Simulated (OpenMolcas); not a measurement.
# triplet BH3O, step by step, part 2 of 2

OpenMolcas 26.06. Earlier steps stand in the parts before.

### 5 The energy at SC-NEVPT2(2,2)/STO-3G (run 4)

step4.inp reads:

```
* BH3O NEVPT2
>>> EXPORT MOLCAS_PRINT=2
&gateway
baslib=$CurrDir
coord
5
bohr
B      0.51205909     0.57160436    -0.20503528
H      2.65232510     0.73706878    -0.74759455
H     -0.81808134     2.36472768    -0.15250090
O     -0.30126014    -1.73609139     0.32973831
H     -2.04506161    -1.93730943     0.77539242
basis=STO-3G
group=NoSym
&seward
&rasscf
fileorb=$CurrDir/step2.RasOrb
spin=3
nactel=2 0 0
inactive=7
ras2=2
orblisting=Nothing
&caspt2
sc-nevpt2
frozen=2
```

The basis set STO-3G is read from a file made from the Basis Set Exchange's data (not shown).

Run with:

```console
$ export MOLCAS_MEM=1860
$ pymolcas step4.inp > step4.log
```

What it wrote:

```text
--- Start Module: gateway ---

                                              &GATEWAY

                       available to each process: 1.9 GB of memory, 1 thread

 Basis Set     1 Label: B.STO-3G
 Basis set is read from library:.
 basistype.tbl is not found

 Basis Set     2 Label: H.STO-3G
 Basis set is read from library:.
 basistype.tbl is not found

 Basis Set     3 Label: O.STO-3G
 Basis set is read from library:.
 basistype.tbl is not found

 Basis Set     4 Label: H.STO-3G
 Basis set is read from library:.
 basistype.tbl is not found

++    Symmetry information:
      ---------------------

                    Character Table for C1

                             E
                    a        1  x, y, xy, Rz, z, xz, Ry, yz, Rx, I
--

++    Basis set information:
      ----------------------

      Basis set label: B.STO-3G.........

      Electronic valence basis set:
      ------------------
      Associated Effective Charge   5.000000 au
      Associated Actual Charge      5.000000 au
      Nuclear Model: Point charge

      Shell  nPrim  nBasis  Cartesian Spherical Contaminant
         s       6       2        X
         p       3       1        X

      Basis set label: H.STO-3G.........

      Electronic valence basis set:
      ------------------
      Associated Effective Charge   1.000000 au
      Associated Actual Charge      1.000000 au
      Nuclear Model: Point charge

      Shell  nPrim  nBasis  Cartesian Spherical Contaminant
         s       3       1        X

      Basis set label: O.STO-3G.........

      Electronic valence basis set:
      ------------------
      Associated Effective Charge   8.000000 au
      Associated Actual Charge      8.000000 au
      Nuclear Model: Point charge

      Shell  nPrim  nBasis  Cartesian Spherical Contaminant
         s       6       2        X
         p       3       1        X

      Basis set label: H.STO-3G.........

      Electronic valence basis set:
      ------------------
      Associated Effective Charge   1.000000 au
      Associated Actual Charge      1.000000 au
      Nuclear Model: Point charge

      Shell  nPrim  nBasis  Cartesian Spherical Contaminant
         s       3       1        X
--

++    Molecular structure info:
      -------------------------

                    ************************************************
                    **** Cartesian Coordinates / bohr, angstrom ****
                    ************************************************

     Center  Label                x              y              z                     x              y              z
        1      B1               0.512059       0.571604      -0.205035              0.270970       0.302480      -0.108500
        2      H2               2.652325       0.737069      -0.747595              1.403550       0.390040      -0.395610
        3      H3              -0.818081       2.364728      -0.152501             -0.432910       1.251360      -0.080700
        4      O4              -0.301260      -1.736091       0.329738             -0.159420      -0.918700       0.174490
        5      H5              -2.045062      -1.937309       0.775392             -1.082200      -1.025180       0.410320

                    ***************************************
                    *    InterNuclear Distances / bohr    *
                    ***************************************

               1 B1            2 H2            3 H3            4 O4            5 H5
    1 B1       0.000000
    2 H2       2.214156        0.000000
    3 H3       2.233232        3.879063        0.000000
    4 O4       2.504582        4.000104        4.161295        0.000000
    5 H5       3.714129        5.615802        4.568806        1.811060        0.000000

                    *******************************************
                    *    InterNuclear Distances / angstrom    *
                    *******************************************

               1 B1            2 H2            3 H3            4 O4            5 H5
    1 B1       0.000000
    2 H2       1.171681        0.000000
    3 H3       1.181775        2.052712        0.000000
    4 O4       1.325368        2.116764        2.202062        0.000000
    5 H5       1.965432        2.971754        2.417708        0.958372        0.000000

                    **************************************
                    *    Valence Bond Angles / degree    *
                    **************************************
                          Atom centers                 Phi
                      2 H2       1 B1       3 H3       121.43
                      2 H2       1 B1       4 O4       115.79
                      3 H3       1 B1       4 O4       122.78
                      1 B1       4 O4       5 H5       117.88

           ***************************************************************
           *              Valence Dihedral Angles / degree               *
           ***************************************************************
                    Atom centers                       Phi1     Phi2     Theta
           2 H2       1 B1       4 O4       5 H5        115.79   117.88  -179.79
           3 H3       1 B1       4 O4       5 H5        122.78   117.88     0.00
--

            Nuclear Potential Energy             30.80851096 au

--- Stop Module: gateway /rc=_RC_ALL_IS_WELL_ ---

--- Start Module: seward ---

                                              &SEWARD

                       available to each process: 1.9 GB of memory, 1 thread

[... 43 lines left out ...]
      Nuclear repulsion energy =   30.80851096
[... 67 lines left out ...]
                                         RASSCF iterations: Energy and convergence statistics
[... 8 lines left out ...]
      Convergence after  4 iterations
[... 7 lines left out ...]
      Note: transformation to natural orbitals
[... 2 lines left out ...]
      printout of CI-coefficients larger than  0.05 for root  1
      energy=     -99.717664
      conf/sym  11     Coeff  Weight
             1  uu   1.00000 1.00000

      Natural orbitals and occupation numbers for root  1
      sym 1:   1.000000   1.000000

      ************************************************************************************************************************
      *                                                    Final results                                                     *
      ************************************************************************************************************************

++    Final optimization conditions:
      ------------------------------

      Average CI energy                             -99.71766380
      RASSCF energy for state  1                    -99.71766380
      Super-CI energy                                -0.00000000
      RASSCF energy change                           -0.00000000
      Max change in MO coefficients              -2.385E-05
      Max non-diagonal density matrix element    -2.562E-05
      Maximum BLB matrix element                  2.062E-05
      (orbital pair   5,   8 in symmetry   1)
      Norm of electronic gradient            2.295E-05
--

      Final state energy(ies):
      ------------------------

::    RASSCF root number  1 Total energy:    -99.71766380
      Von Neumann Entropy (Root   1) =  1.00000

      Mulliken population analysis for root number:  1
      -----------------------------------------------

++    Molecular charges:
      ------------------

      Mulliken charges per centre
      ---------------------------

                B1      H2      H3      O4      H5
      Total    5.0822  1.1211  1.1283  8.0047  0.6637

      N-E     -0.0822 -0.1211 -0.1283 -0.0047  0.3363

      Total electronic charge=   16.000000

      Total            charge=   -0.000000
--

      Expectation values of various properties for root number:  1
      -----------------------------------------------------------

++    Molecular properties:
      ---------------------

      Charge (e):
                      =   -0.0000
      Dipole Moment (debye):
      Origin of the operator (angstrom)=    0.0107   -0.3578    0.0510
                   X= -3.2202E+00               Y= -3.6522E+00               Z=  1.3054E+00           Total=  5.0410E+00
      Quadrupole Moment (debye*angstrom):
      Origin of the operator (angstrom)=    0.0107   -0.3578    0.0510
                  XX= -1.0907E+01              XY=  8.4281E-01              XZ= -3.0183E-01              YY= -1.4433E+01
                  YZ=  2.1145E-01              ZZ= -1.1620E+01
      In traceless form (debye*angstrom)
                  XX=  2.1191E+00              XY=  1.2642E+00              XZ= -4.5274E-01              YY= -3.1687E+00
                  YZ=  3.1718E-01              ZZ=  1.0496E+00
--

      Mulliken spin population analysis for root number:  1
      ---------------------------------------------------

++    Molecular charges:
      ------------------

      Mulliken spin population per centre
      ---------------------------

                B1      H2      H3      O4      H5
      Total    1.0000  0.0000  0.0000  1.0000  0.0000

      Total electronic spin=    2.000000
--

      Average orbitals are written to the RASORB file
      Natural orbitals for root   1 are written to the RASORB.1 file
      Spin density orbitals for root   1 are written to the SPDORB.1 file

--- Stop Module: rasscf /rc=_RC_ALL_IS_WELL_ ---

--- Start Module: caspt2 ---

                                              &CASPT2

                       available to each process: 1.9 GB of memory, 1 thread

 ###############################################################################
 ###    WARNING: User changed nr of frozen orbitals.                         ###
 ###############################################################################

++    Wave function specifications:
      -----------------------------

      Number of closed shell electrons          10
      Number of electrons in active shells       2
      Max number of holes in RAS1 space          0
      Max number of electrons in RAS3 space      0
      Number of inactive orbitals                5
      Number of active orbitals                  2
      Number of secondary orbitals               4
      Spin quantum number                      1.0
      State symmetry                             1
      Number of CSFs                             1
      Number of CASSCF root(s) available         1
      NEVPT2 state passed to geometry opt.       1
      A file JOBMIX will be created
      This is a high spin open shell RHF reference function
--

++    Orbital specifications:
      -----------------------

      Symmetry species                           1
                                                 a
      Frozen orbitals                            2
      Inactive orbitals                          5
      Active orbitals                            2
      Secondary orbitals                         4
      Deleted orbitals                           0
      Number of basis functions                 13
--

++    NEVPT2 specifications:
      ----------------------

      Type of calculation                        SS-NEVPT2
      Internal contraction for energies          partially and strongly contracted
                                                 (PC-NEVPT2 and SC-NEVPT2)
      Denominator threshold for SC-NEVPT2        1.00E-09
      Fock operator                              state-specific
      0th-order Hamiltonian                      DYALL
      IPEA shift                                 0.00
      Real shift                                 0.00
      Imaginary shift                            0.00
      The input orbitals will be transformed to quasi-canonical
--

--------------------------------------------------------------------------------
 Estimated memory requirements:
  POLY3 :                   250042
  RHS:                      250598
  SIGMA :                   250640
  PRPCTL:                        0
 Available workspace:    232491985

++ NEVPT2 computation for group   1

********************************************************************************
 Multi-State initialization phase begins for group   1
--------------------------------------------------------------------------------
********************************************************************************
 Compute H0 matrices for state    1
--------------------------------------------------------------------------------
--------------------------------------------------------------------------------
 H0 matrices have been computed.

********************************************************************************
  NEVPT2 EQUATION SOLUTION
--------------------------------------------------------------------------------
 ###############################################################################
 ###    Location: AixRd                                                      ###
 ###    File: LUCIEX                                                         ###
 ###    Premature abort while reading buffer from disk                       ###
 ###    End of file reached                                                  ###
 ###############################################################################

--- Stop Module: caspt2 /rc=-6 ---

.########################.
.# Non-zero return code #.
.########################.

    Timing: Wall=2.44 User=1.76 System=0.58
```

Run time: 2.7 s. Hardware: 1 thread of AMD EPYC 7R43 (Zen 3), shared host; peak memory 0.37 GiB.

The run ended with an error.

### 6 The energy at MRCI(2,2)/STO-3G (run 5)

step5.input reads:

```
&GATEWAY
BasLib = $CurrDir
Coord
5
bohr
B      0.51205909     0.57160436    -0.20503528
H      2.65232510     0.73706878    -0.74759455
H     -0.81808134     2.36472768    -0.15250090
O     -0.30126014    -1.73609139     0.32973831
H     -2.04506161    -1.93730943     0.77539242
Basis = STO-3G
Group = NoSym
&SEWARD
&RASSCF
FileOrb = $CurrDir/step2.RasOrb
Spin = 3
Nactel = 2 0 0
Inactive = 7
Ras2 = 2
OrbListing = Nothing
&MOTRA
LumOrb
Frozen = 2
&GUGA
Electrons = 12
Spin = 3
Inactive = 5
Active = 2
CIAll = 1
&MRCI
SDCI
```

The basis set STO-3G is read from a file made from the Basis Set Exchange's data (not shown).

Run with:

```console
$ export MOLCAS_MEM=1860
$ pymolcas step5.input > step5.log
```

What it wrote, cut to the lines that bear on the results:

```text
--- Start Module: gateway ---
[...]
--- Stop Module: gateway /rc=_RC_ALL_IS_WELL_ ---
[...]
      Basis functions           13
[...]
      Number of active orbitals                  2
[...]
      Spin quantum number                      1.0
[...]
      Active orbitals                            2
[...]
      Number of CSFs                             1
[...]
      Number of root(s) required                 1
[...]
      Convergence after  4 iterations
[...]
      printout of CI-coefficients larger than  0.05 for root  1
      energy=     -99.717664
      conf/sym  11     Coeff  Weight
             1  uu   1.00000 1.00000
      Natural orbitals and occupation numbers for root  1
      sym 1:   1.000000   1.000000
      ************************************************************************************************************************
      *                                                    Final results                                                     *
[...]
::    RASSCF root number  1 Total energy:    -99.71766380
[...]
      Dipole Moment (debye):
      Origin of the operator (angstrom)=    0.0107   -0.3578    0.0510
                   X= -3.2202E+00               Y= -3.6522E+00               Z=  1.3054E+00           Total=  5.0410E+00
      Quadrupole Moment (debye*angstrom):
[...]
      *** WARNING: Default frozen orbitals is overwritten by user input.
      *** Default values:   2
[...]
--- Start Module: guga ---
[...]
--- Stop Module: guga /rc=_RC_ALL_IS_WELL_ ---
--- Start Module: mrci ---
[...]
       (But an ACPF correction will be computed)
       USE THE DEFAULT ACPF G-VALUE GFAC=  0.16666666666666666
[...]
                      CI ENERGY:   -99.79236369
[...]
                ACPF CORRECTION:    -0.00288476
[...]
      Total electronic charge=   16.000000
      Total            charge=   -0.000000
[...]
     ACPF CORRECTION:     -0.00288476
[...]
  CI State   1     Total energy:    -99.79236369     QDav:     -0.00348865     QACPF:     -0.00288476
[...]
--- Stop Module: mrci /rc=_RC_ALL_IS_WELL_ ---
[...]
```

Run time: 3.3 s. Hardware: 1 thread of AMD EPYC 7R43 (Zen 3), shared host; peak memory 0.37 GiB.

### 7 Summary of results

The summary covers parts 1 to 2.

| quantity | value |
| --- | --- |
| run 1, UHF/STO-3G: total energy | -99.72277 Eh |
| run 1, UHF/STO-3G: dipole moment | 5.03 D |
| run 1, UHF/STO-3G: HOMO energy (highest over α and β) | -3.58 eV |
| run 1, UHF/STO-3G: LUMO energy (lowest over α and β) | 2.39 eV |
| run 1, UHF/STO-3G: ⟨S²⟩ | 2.016 |
| run 2, CASSCF(2,2)/STO-3G: total energy | -99.71766 Eh |
| run 2, CASSCF(2,2)/STO-3G: dipole moment (CASSCF density) | 5.04 D |
| run 3, CASPT2(2,2)/STO-3G: total energy | -99.77018 Eh |
| run 3, CASPT2(2,2)/STO-3G: dipole moment (CASSCF density) | 5.04 D |
| run 5, MRCI(2,2)/STO-3G: total energy | -99.79236 Eh |
| run 5, MRCI(2,2)/STO-3G: dipole moment (CASSCF density) | 5.04 D |
| run 4, SC-NEVPT2(2,2)/STO-3G | no result (crashed) |

Mulliken charges (run 1, UHF/STO-3G) run from -0.13 on H3 to +0.33 on H5; they depend strongly on the basis. Mulliken charges (run 2, CASSCF(2,2)/STO-3G) run from -0.13 on H3 to +0.34 on H5; they depend strongly on the basis. Mulliken charges (run 3, CASPT2(2,2)/STO-3G) of the CASSCF density run from -0.13 on H3 to +0.34 on H5; they depend strongly on the basis. Mulliken charges (run 5, MRCI(2,2)/STO-3G) of the CASSCF density run from -0.13 on H3 to +0.34 on H5. 1 of the 5 runs did not end normally.
